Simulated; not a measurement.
## Structure relaxation of Hf2Pt3

Computed with an electronic-structure code, DFT PBE, scalar-relativistic, plane waves, PAW. Cutoff 420 eV, Γ-centred k mesh, Gaussian smearing, no spin polarisation in the final step.

Hf2Pt3 was placed on the sites of a reported Mg3P2 cell (Pn-3m, No. 224), with Hf in place of P, Pt in place of Mg, at a guessed volume.

```
CELL_PARAMETERS angstrom
5.72827 0.00000 0.00000
0.00000 5.72827 0.00000
0.00000 0.00000 5.72827
ATOMIC_POSITIONS crystal
Hf 0.25000 0.25000 0.25000
Hf 0.25000 0.75000 0.75000
Hf 0.75000 0.75000 0.25000
Hf 0.75000 0.25000 0.75000
Pt 0.00000 0.50000 0.50000
Pt 0.00000 0.50000 0.00000
Pt 0.50000 0.00000 0.50000
Pt 0.00000 0.00000 0.50000
Pt 0.50000 0.00000 0.00000
Pt 0.50000 0.50000 0.00000
```

Cell and atoms relax at zero pressure; the relaxation can't lower the symmetry of the start. After a coarse first stage the cell is made exact in the group found at 0.06 Å.

Formation energies are uncorrected and refer to the elements' standard structures at the same level.

Problem. What does it relax into?

Solution. It keeps Pn-3m (No. 224). Conventional cell: a = 6.178 Å. Around Hf lie 6 Pt at 2.67 Å; Pt has 4 Hf at 2.67 Å and 4 Pt at 3.09 Å.

Space group Pn-3m:1 (No. 224). a = 6.178 Å, b = 6.178 Å, c = 6.178 Å, α = 90.00°, β = 90.00°, γ = 90.00°
| atom | site | symmetry | x | y | z |
| --- | --- | --- | --- | --- | --- |
| Hf | 4b | .-3m | 0.2500 | 0.2500 | 0.2500 |
| Pt | 6d | -42.m | 0.0000 | 0.5000 | 0.5000 |

Problem. What are its volume, energy, density and gap?

Solution. The volume per atom is 23.57 Å³ and the density is 13.27 g/cm³. The energy over the elements is -0.44 eV/atom and the gap on the 6×6×6 mesh is 0 eV (a metal).

The final run used a 6×6×6 mesh on its 10-atom cell and 0.10 eV smearing. For metals, differences of a few meV/atom aren't resolved. Spin–orbit coupling is left out. A structure relaxed within its symmetry needn't be a true minimum.

Timing: 5 timed runs behind this took 4.2 s to 2.4 min of wall time each (median 16 s), on one thread (processor not recorded). Of these: PBE single point, 13 s; PBE cell relaxation (2 runs), 1.7 to 2.4 min each. The times give a sense of scale, and aren't a controlled comparison. The program was a development build.
